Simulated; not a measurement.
The input, for the program:

```yaml
crystal:
  periodic: [false, false, false]
  atoms:
    - {symbol: B, position_ang: [0.000000, 0.000000, 0.345046]}
    - {symbol: Mg, position_ang: [0.000000, 0.000000, -1.888530]}
    - {symbol: H, position_ang: [0.000000, 0.000000, 1.543484]}
basis:
  gaussian: {orbitals: cc-pVDZ}
magnetization: {spin_polarized: false, initial_magnetization: 2}
correlation: {method: dmrg, electrons: outside_noble_gas}
output: {forces: true}
```

```sh
$ dft run in.yaml --threads 1 --pin off --events-out ev --progress --plain --max-ram 2393MiB
```

Problem. What does the program do with this input?

Solution. Refused. The input was made wrong on purpose (a method name that the input doesn't accept), so the run isn't a sound calculation of what was asked.
```
Error: YAML parse error: error: line 10 column 23: unknown variant `dmrg`, expected one of mp2, rpa, ccsd, ccsd_t, bccd, bccd_t, ccsdt, ccsdt_q, ccsdt_q_b, ccsdtq, fci, sc_nevpt2, fic_nevpt4_sd, fic_mrcisd_q, fic_mrcisd_q_relaxed
  --> <input>:10:23
   |
 8 |   gaussian: {orbitals: cc-pVDZ}
 9 | magnetization: {spin_polarized: false, initial_magnetization: 2}
10 | correlation: {method: dmrg, electrons: outside_noble_gas}
   |                       ^ unknown variant `dmrg`, expected one of mp2, rpa, ccsd, ccsd_t, bccd, bccd_t, ccsdt, ccsdt_q, ccsdt_q_b, ccsdtq, fci, sc_nevpt2, fic_nevpt4_sd, fic_mrcisd_q, fic_mrcisd_q_relaxed
11 | output: {forces: true}
   |
```

The CCSD(T)/cc-pVDZ run behind this (3 atoms in its input) lasted 0.03 s of wall time on one thread of AMD EPYC 7B13. The host was shared, so the time is rough. The program was a development build.
